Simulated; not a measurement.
Molecule: CS₂ (charge 0, triplet). This is an excited triplet: at this geometry the singlet lies 1.06 eV lower at RI-MP2/CBS(aug-cc-pV(T+d)Z,aug-cc-pV(Q+d)Z)+[CCSD(T)-MP2]/aug-cc-pV(T+d)Z. 
Coordinates optimised at B3LYP-D3(BJ)/def2-TZVP:
```xyz
3

C     -0.5449    -0.1896    -0.2270
S     -0.4085    -0.1108     1.3903
S      0.6128     0.1819    -1.3052
```
Charge 0, spin multiplicity 3.

Basis-set convergence of Hartree-Fock and CCSD correlation energies (hartree) with the program. Cores are frozen in the correlated levels unless marked. Open shells are spin-unrestricted. Spin-orbit coupling is left out. Non-relativistic.

| basis | functions | E(HF) | E(corr, CCSD) |
|---|---|---|---|
| cc-pV(D+d)Z | 60 | -832.86432 | -0.38368 |
| cc-pV(T+d)Z | 108 | -832.90139 | -0.47902 |
| cc-pV(Q+d)Z | 183 | -832.91097 | -0.50968 |

Extrapolating the two largest sets (X = 3 and 4) as X^-3: E(corr) = (64·(-0.50968) - 27·(-0.47902))/37 = -0.5321 Eh, an estimate of the basis-set limit. The largest set recovers 95.8 % of it, the smallest 72.1 %.
